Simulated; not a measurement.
Results of LDA (PAW) for fcc Ir.

Numerical settings: plane-wave cutoff 520 eV, 18×18×18 k mesh, Fermi–Dirac smearing 0.1 eV, perturbation theory, force constants from a 6×6×6 q mesh, no spin polarisation, scalar-relativistic PAW data made under PBE.

Quasi-harmonic results against temperature at zero pressure (zero-point motion included, B isothermal):

```csv
T (K),a (Å),linear α (10⁻⁶/K),B (GPa),C_P (J/K per mol of atoms),Grüneisen γ
100,3.8139,4.12,401.0,17.33,2.39
200,3.8158,5.62,396.7,23.20,2.43
400,3.8204,6.31,387.5,25.64,2.45
600,3.8254,6.67,377.8,26.71,2.46
700,3.8280,6.84,372.8,27.17,2.46
800,3.8306,7.01,367.7,27.62,2.47
1000,3.8362,7.36,357.1,28.56,2.47
```

The crystal is taken as a harmonic solid at every temperature: melting, phase changes and anharmonicity beyond the change of volume are not seen. The electrons' thermal excitations are included, which lets the heat capacity at constant volume rise above the harmonic limit of 3R.
